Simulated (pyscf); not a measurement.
F–W(F)(F)(F)(F)–Cl + F–Si(Cl)(Cl)–Cl → tungsten hexafluoride (F–W(F)(F)(F)(F)–F) + silicon tetrachloride (Cl–Si(Cl)(Cl)–Cl), a four-centre exchange (singlet surface; Cl–W, F–Si broken, F–W, Cl–Si formed). PySCF, gas phase, ωB97X-D3(BJ)/def2-SVP geometries. Energies in kcal/mol from the separated reactants.

Small-basis levels: PySCF, no dispersion term, spherical d functions. AM1 to PM7: differences of heats of formation from MOPAC. GFN2-xTB: tblite. Cost: rough CPU time at the saddle relative to B3LYP/6-31G*+LANL2DZ, from one job on a shared machine.

| level | barrier | reaction energy | cost |
|---|---|---|---|
| HF/6-31G*+LANL2DZ | 50.5 | -9.2 | 0.2 |
| MP2/6-31G*+LANL2DZ | 36.2 | -9.0 | 0.3 |
| SVWN5/6-31G*+LANL2DZ | (withheld) | -2.3 | 2 |
| BP86/6-31G*+LANL2DZ | (withheld) | -2.6 | 2 |
| PBE/6-31G*+LANL2DZ | 33.3 | -2.8 | 3 |
| B3LYP/LANL2DZ | 28.6 | -3.7 | 0.7 |
| B3LYP/6-31G*+LANL2DZ | 39.6 | -2.6 | 1 |
| B3LYP/6-311+G**+LANL2DZ | 39.7 | +6.9 | 2 |
| B3LYP/def2-SVP | 35.4 | +0.6 | 0.7 |
| GFN2-xTB | -28.4 | -12.4 | – |
| PM6 | 45.8 | +29.2 | – |
| PM7 | 33.2 | +14.1 | – |
| ωB97M-D3(BJ)/def2-TZVP | (withheld) | +2.0 | – |

Problem. Fill in the missing entries.

Solution. 
- SVWN5/6-31G*+LANL2DZ, barrier: 17.3
- BP86/6-31G*+LANL2DZ, barrier: 36.9
- ωB97M-D3(BJ)/def2-TZVP, barrier: 37.8

Against the last row the barrier runs from -66.2 (GFN2-xTB) to +12.6 kcal/mol (HF/6-31G*+LANL2DZ). At GFN2-xTB this geometry lies under both sides, so the entry may be no barrier of that level: it is a single point on another level's saddle. ωB97M-D3(BJ)/def2-TZVP has limits of its own. This is the saddle that the search found; another between the same sides may lie lower. Tungsten carries the def2 core potential in the def2 rows and that of LANL2DZ in the LANL2DZ rows, without spin-orbit coupling.
